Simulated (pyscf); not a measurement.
# Four-centre exchange: `[NH2][Ta]([Cl])([Cl])([Cl])[Cl]` + `[SH2]` -> `[NH2][Ta]([Cl])([Cl])([Cl])[Cl]` + `[SH2]`

Gas phase, singlet surface, charge 0. Bonds broken: N1–H7, S9–H10. Bonds formed: N1–H10, H7–S9. Single points on ωB97X-D3(BJ)/def2-SVP structures (PySCF, gas phase).

Transition state (Å):

```xyz
11

N     -0.1014    -0.4113     0.4610
Ta    -2.1125    -0.5591    -0.3106
Cl    -1.0838    -1.0140    -2.2939
Cl    -4.2041    -0.9487    -1.1905
Cl    -2.4252    -2.0564     1.3790
Cl    -2.2666     1.5880     0.2475
H      0.4086     0.4343     0.0690
H      0.5497    -1.1999     0.4595
S      0.8329     2.0621     1.5377
H     -0.0795     0.0297     1.4274
H     -0.1222     3.0101     1.4919
```

One imaginary mode, 555i cm⁻¹; descent along it reached the two sides named.

| bond | change | reactant side (Å) | saddle | product side |
|---|---|---|---|---|
| N1–H7 | breaks | 1.017 | 1.062 | 4.0 |
| S9–H10 | breaks | 1.350 | 2.230 | 3.4 |
| N1–H10 | forms | 3.3 | 1.063 | 1.017 |
| H7–S9 | forms | 3.9 | 2.233 | 1.346 |

Electronic energies relative to the separated reactants (kcal/mol):

```
level                   barrier  reaction energy  reverse barrier
----------------------  -------  ---------------  ---------------
ωB97X-D3(BJ)/def2-TZVP     42.4              0.0             42.4
PBE/def2-TZVP              28.5              0.0             28.5
r²SCAN/def2-TZVP           31.3              0.0             31.3
B3LYP-D3(BJ)/def2-TZVP     32.6              0.0             32.6
PBE0-D3(BJ)/def2-TZVP      33.1              0.0             33.1
M06-2X/def2-TZVP           41.3              0.0             41.3
ωB97M-D3(BJ)/def2-TZVP     41.9              0.0             41.9
HF/def2-TZVP               57.5              0.0             57.5
```

With ωB97M-D3(BJ)/def2-TZVP energies and thermal terms (ideal gas, 1 atm, RRHO with modes under 100 cm⁻¹ raised to 100, one conformer, R ln 2 for chiral ones without a mode under 150 cm⁻¹), in kcal/mol:

```
T (K)   ΔH‡   ΔG‡   ΔH   ΔG
-----  ----  ----  ---  ---
298    43.7  54.0  0.0  0.0
600    43.7  64.4  0.0  0.0
900    43.9  74.8  0.0  0.0
1200   44.4  85.0  0.0  0.0
```

One saddle was located; it need not be the lowest between these sides. At the saddle the spin-restricted solution is unstable towards spin polarisation, while those of the separated reactants are stable. The saddle and all barriers here belong to the restricted solution; a lower, spin-polarised one was not followed, so the barriers may be well too high. The two sides are the same molecules, so the reaction energy is zero by symmetry. Elements past Kr carry the def2 core potentials, without spin-orbit coupling.
